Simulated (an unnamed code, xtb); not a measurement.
## C4H8O: which of two isomers lies lower

Structure a is `CCC(C)=O`, a singlet and structure b is `CC(C)C=O`, a singlet. Both are isolated molecules in the gas phase, relaxed with B3LYP-D3(BJ)/def2-SVP; each stands in its lowest conformer found.

a (Å):

```json
{"atom": "C", "x (Å)": "-1.0959", "y (Å)": "1.3115", "z (Å)": "0.2348"}
{"atom": "C", "x (Å)": "-0.5565", "y (Å)": "0.3197", "z (Å)": "-0.7870"}
{"atom": "C", "x (Å)": "-1.6393", "y (Å)": "-0.5216", "z (Å)": "-1.4503"}
{"atom": "C", "x (Å)": "-1.1718", "y (Å)": "-1.5255", "z (Å)": "-2.4879"}
{"atom": "O", "x (Å)": "-2.8095", "y (Å)": "-0.3956", "z (Å)": "-1.1653"}
{"atom": "H", "x (Å)": "-1.6403", "y (Å)": "0.7906", "z (Å)": "1.0363"}
{"atom": "H", "x (Å)": "-1.8052", "y (Å)": "2.0097", "z (Å)": "-0.2337"}
{"atom": "H", "x (Å)": "-0.2805", "y (Å)": "1.8947", "z (Å)": "0.6885"}
{"atom": "H", "x (Å)": "0.1724", "y (Å)": "-0.3752", "z (Å)": "-0.3300"}
{"atom": "H", "x (Å)": "0.0078", "y (Å)": "0.8311", "z (Å)": "-1.5887"}
{"atom": "H", "x (Å)": "-0.4504", "y (Å)": "-2.2309", "z (Å)": "-2.0433"}
{"atom": "H", "x (Å)": "-2.0330", "y (Å)": "-2.0774", "z (Å)": "-2.8862"}
{"atom": "H", "x (Å)": "-0.6487", "y (Å)": "-1.0099", "z (Å)": "-3.3103"}
```

b (Å):

```yaml
atoms:
  - { symbol: C, position_ang: [-1.1441, 0.1721, -0.4213] }
  - { symbol: C, position_ang: [-0.1518, -0.7403, 0.3162] }
  - { symbol: C, position_ang: [1.2816, -0.2187, 0.2890] }
  - { symbol: C, position_ang: [-0.6377, -0.9879, 1.7317] }
  - { symbol: O, position_ang: [0.0199, -0.8340, 2.7292] }
  - { symbol: H, position_ang: [-0.8692, 0.2655, -1.4828] }
  - { symbol: H, position_ang: [-2.1728, -0.2205, -0.3734] }
  - { symbol: H, position_ang: [-1.1460, 1.1834, 0.0171] }
  - { symbol: H, position_ang: [-0.1949, -1.7361, -0.1709] }
  - { symbol: H, position_ang: [1.3443, 0.7664, 0.7772] }
  - { symbol: H, position_ang: [1.6399, -0.1133, -0.7465] }
  - { symbol: H, position_ang: [1.9606, -0.8939, 0.8294] }
  - { symbol: H, position_ang: [-1.7036, -1.3414, 1.7969] }
```

**Question.** Which of the two would you expect CCSD(T)/def2-SVP + ΔMP2/def2-TZVPP electronic energies to favour?

**Answer.** Structure a; the calculation gives E(b) − E(a) = +23.4 kJ/mol.

Level by level:

```
                             level               geometry  E(b) − E(a) (kJ/mol)  departure from the last row (kJ/mol)  job, with rough time for the two
                          GFN2-xTB               GFN2-xTB                   +29.5                                  +6.1                      optimisation
                         HF/STO-3G               GFN2-xTB                   +25.7                                  +2.4               single point, 1.1 s
                r2SCAN-D4/def2-SVP               GFN2-xTB                   +29.0                                  +5.6               single point, 7.2 s
             B3LYP-D3(BJ)/def2-SVP  B3LYP-D3(BJ)/def2-SVP                   +26.6                                  +3.2                optimisation, 87 s
                       HF/def2-SVP  B3LYP-D3(BJ)/def2-SVP                   +28.4                                  +5.0           part of the CCSD(T) run
                      MP2/def2-SVP  B3LYP-D3(BJ)/def2-SVP                   +21.4                                  −2.0           part of the CCSD(T) run
                  CCSD(T)/def2-SVP  B3LYP-D3(BJ)/def2-SVP                   +21.6                                  −1.7                      single point
CCSD(T)/def2-SVP + ΔMP2/def2-TZVPP  B3LYP-D3(BJ)/def2-SVP                   +23.4                                                      single point, 83 s
```

As drawn, both hold the same kinds of bond in the same numbers.

None of the levels shown reverses the order. The largest departure from CCSD(T)/def2-SVP + ΔMP2/def2-TZVPP is that of GFN2-xTB, 6.1 kJ/mol. A small imaginary or near-zero mode remains, so no thermal terms are given. The last row adds to CCSD(T) the change of the MP2 difference between the two basis sets, here +1.7 kJ/mol.

The correlated steps freeze 5 core orbitals. Codes used: unnamed code, xtb 6.7.1; the last row on 2 threads of AMD EPYC (Zen 3) on a shared host.
